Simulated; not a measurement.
The lattice constants in a series of structures.

Cell A: AlN (P6₃/mmc), 4 atoms in the cell; this is a cell whose start was taken from, or built on, an entry of a structure database, and that this text hasn't matched to a measured one, k-point mesh 12×12×8 on the run's own vectors.
```xyz
4
Lattice="3.3140 0.0000 0.0000 -1.6570 2.8700 0.0000 0.0000 0.0000 4.1880" Properties=species:S:1:pos:R:3 pbc="T T T"
Al     0.0000     1.9133     3.1410
Al     1.6570     0.9567     1.0470
N      0.0000     1.9133     1.0470
N      1.6570     0.9567     3.1410
```

Cell B: AlN (wurtzite, P6₃mc), 4 atoms in the cell, k-point mesh 12×12×8 on the run's own vectors.
```yaml
crystal:
  lattice:
    - [3.13021, 0.00000, 0.00000]
    - [-1.56511, 2.71084, 0.00000]
    - [0.00000, 0.00000, 5.01804]
  atoms:
    - { symbol: Al, position: [0.66667, 0.33333, 0.49923] }
    - { symbol: Al, position: [0.33333, 0.66667, 0.99923] }
    - { symbol: N, position: [0.66667, 0.33333, 0.88077] }
    - { symbol: N, position: [0.33333, 0.66667, 0.38077] }
```

Computed with an electronic-structure code (plane waves, PAW), the program's default PAW set. Each column's cells are at rest at that level. Cells are local rest points, mostly with their start's symmetry. The meshes named are those of the closing points. Distinct lengths of the conventional cell; for sheets those of the run's cell.

Values (Å):

| system | PBE | r2SCAN (own geometry) |
|---|---|---|
| A | 3.314, 4.188 | 3.292, 4.137 |
| B | 3.130, 5.018 | 3.107, 4.979 |

With PBE the first length of A exceeds that of B by 0.184 Å. With r2SCAN (own geometry) the first length of A exceeds that of B by 0.185 Å.

The program is a quantum-chemistry and plane-wave code.
